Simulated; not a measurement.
# One shape, several levels: CHO+ (SMILES C#[O+])

We compute a comparison of 6 runs (B3LYP/STO-3G, UPBE/STO-3G, UPBE0/STO-3G, wB97X/STO-3G, CCSDTQ/STO-3G, CCSD/STO-3G) of CHO+. 

The results are computed with an electronic-structure code.

17 further runs of the same task are left out: 16 that didn't finish, 1 set aside as unsound or not needed.

## 1. The system as given

CHO+ has 3 atoms, charge +1, and is taken as a singlet. As SMILES, `C#[O+]`. The O2–C1 distance was set to 1.363 Å, away from the relaxed value.

Bond lengths: C1–O2 1.363 Å, C1–H3 1.098 Å. Angles: O2–C1–H3 179.9°.

## 2. A single-point energy at B3LYP/STO-3G (run 1)

File run.yaml:

```yaml
crystal:
  periodic: [false, false, false]
  atoms:
    - {symbol: C, position_ang: [-0.040220, -0.262170, -0.050766]}
    - {symbol: O, position_ang: [0.164200, 1.060720, 0.207090]}
    - {symbol: H, position_ang: [-0.205740, -1.327650, -0.259456]}
basis:
  gaussian:
    orbitals: STO-3G
total_charge: 1
hamiltonian:
  xc: {name: B3LYP}
accuracy: high
```

Started as:

```bash
$ dft run run.yaml --threads 1 --pin off --max-ram 2610MiB --events-out events.jsonl --progress --plain --runs-dir runs
```

The program printed:

```text
Warning: RAYON_NUM_THREADS=1 ignored (pool sized by the plan → 1); use --threads N
Functional definition: B3LYP
  name "B3LYP"
  parameter a0 = 0.2
  parameter ax = 0.72
  parameter ac = 0.81
  exchange = (1 - a0 - ax)*slater_x + ax*b88_x + a0*exact_x
  correlation = (1 - ac)*vwn_rpa_c + ac*lyp_c
167 factors; integrals over basis functions are off by at most 2.2e-8 eV
mean field evaluation 1: about -3036.5617 eV, gradient 5.8e1 eV
mean field evaluation 2: about -2936.4474 eV, gradient 1.6e2 eV
mean field evaluation 4: about -3046.2817 eV, gradient 2.5e1 eV
mean field evaluation 8: about -3047.8163 eV, gradient 8.2e-1 eV
mean field evaluation 16: about -3047.7497 eV, gradient 3.4e-4 eV
mean field -3047.74967065 eV, -112.0027345573 hartree, gradient 1.8e-8 eV, S^2 0.000000; 0 other end points of the search recorded, 0 dependent functions left out
reference -3047.74968841 eV, -112.0027352100 hartree; 7, 7 occupied and 4, 4 virtual orbitals, 167 factors
Total energy: -3047.74968841 eV, -112.0027352100 hartree
```

Run time: 0.38 s. Hardware: 1 thread of Arm Neoverse V2, shared host.

## 3. A single-point energy at UPBE/STO-3G (run 2)

File job.yaml:

```yaml
crystal:
  periodic: [false, false, false]
  atoms:
    - {symbol: C, position_ang: [-0.040220, -0.262170, -0.050766]}
    - {symbol: O, position_ang: [0.164200, 1.060720, 0.207090]}
    - {symbol: H, position_ang: [-0.205740, -1.327650, -0.259456]}
basis:
  gaussian:
    orbitals: STO-3G
accuracy: high
total_charge: 1
hamiltonian:
  xc: {name: PBE}
magnetization:
  spin_polarized: true
  initial_magnetization: 0
```

Started as:

```bash
$ dft run job.yaml --threads 1 --pin off --max-ram 2610MiB --events-out events.jsonl --progress --plain --runs-dir runs
```

The program printed:

```text
Warning: RAYON_NUM_THREADS=1 ignored (pool sized by the plan → 1); use --threads N
Functional definition: PBE
  name "PBE"
  parameter kappa = 0.804
  parameter beta = 0.06672455060314922
  exchange = pbe_x(kappa = kappa, mu = beta*pi^2/3)
  correlation = pbe_c(beta = beta)
167 factors; integrals over basis functions are off by at most 2.2e-8 eV
mean field evaluation 1: about -3034.5215 eV, gradient 4.1e1 eV
mean field evaluation 2: about -2913.3155 eV, gradient 1.1e2 eV
mean field evaluation 4: about -3040.0721 eV, gradient 3.0e1 eV
mean field evaluation 8: about -3045.1193 eV, gradient 7.8e-2 eV
mean field evaluation 16: about -3045.0352 eV, gradient 1.5e-6 eV
mean field -3045.03519902 eV, -111.9029795650 hartree, gradient 1.8e-8 eV, S^2 0.000000; 0 other end points of the search recorded, 0 dependent functions left out
reference -3045.03520010 eV, -111.9029796048 hartree; 7, 7 occupied and 4, 4 virtual orbitals, 167 factors
Total energy: -3045.03520010 eV, -111.9029796048 hartree
```

It took 0.62 s on 1 thread of Arm Neoverse V2, shared host; peak memory 0.094 GiB.

Runs 3 to 5 aren't shown in full; the table further down has their settings and results.

## 4. The energy at CCSD/STO-3G (run 6)

File input.yaml:

```yaml
crystal:
  periodic: [false, false, false]
  atoms:
    - {symbol: C, position_ang: [-0.040220, -0.262170, -0.050766]}
    - {symbol: O, position_ang: [0.164200, 1.060720, 0.207090]}
    - {symbol: H, position_ang: [-0.205740, -1.327650, -0.259456]}
basis:
  gaussian: {orbitals: STO-3G}
total_charge: 1
correlation: {method: ccsd, frozen_orbitals: {C: 1, H: 0, O: 1}}
accuracy: high
scf: {omitted_lower_state_checks: [cluster_reference, increment]}
```

Started as:

```bash
$ dft run input.yaml --threads 1 --pin off --max-ram 2610MiB --events-out events.jsonl --progress --plain --runs-dir runs
```

The program printed (excerpt; [...] marks lines left out):

```text
Warning: RAYON_NUM_THREADS=1 ignored (pool sized by the plan → 1); use --threads N
Functional definition: HF
  name "HF"
[...]
167 factors; integrals over basis functions are off by at most 2.2e-8 eV
[...]
mean field -3031.54924235 eV, -111.4073797985 hartree, gradient 1.4e-8 eV, S^2 0.000000; 0 other end points of the search recorded, 0 dependent functions left out; unrestricted orbitals would lower it
2 core orbitals not correlated: weight in the atoms' cores, before any rotation towards them, 1.000 or more for the frozen orbitals, at most 0.000 for the correlated occupied ones
reference -3031.54924235 eV, -111.4073797985 hartree; 5, 5 occupied and 4, 4 virtual orbitals, 167 factors
second order -6.36438865 eV of doubles, -0.00000000 eV of singles
cycle   1  -4.63232060 eV  change     1.7e0 eV  update   2.6e-1
[...]
cycle  20  -5.86946940 eV  change   4.7e-10 eV  update  2.5e-10
Total energy: -3037.41871175 eV, -111.6230788206 hartree
Checks for a lower state left out: cluster_reference, increment
```

Wall time 0.1 s (1 thread of Arm Neoverse V2, shared host).

## 5. The series

```tsv
run	level	frozen core orbitals	energy (Eh)	wall time
1	B3LYP/STO-3G	–	-112.002735	0.38 s
2	UPBE/STO-3G	–	-111.902980	0.62 s
3	UPBE0/STO-3G	–	-111.891618	0.64 s
4	wB97X/STO-3G	–	-111.987562	1.6 s
5	CCSDTQ/STO-3G	2	-111.640071	1.8 s
6	CCSD/STO-3G	2	-111.623079	0.1 s
```

## 6. Results

```
                                          quantity          value
                               run 6: total energy  -111.62308 Eh
run 6: correlation energy (2 core orbitals frozen)     -215.7 mEh
                              run 6: T1 diagnostic          0.047
```

In words: Totals of different functionals can't be ranked against each other. In run 6 the T1 diagnostic is large, so a single reference may not serve. In runs 5, 6 the log says that unrestricted orbitals would lower the reference, so the values rest on an unstable closed-shell determinant (other closed-shell runs at this shape may share the fault). In runs 1, 2, 3, 4, 5, 6 the basis is minimal, so the values are rough. All runs together took 5.1 s, the longest 1.8 s.
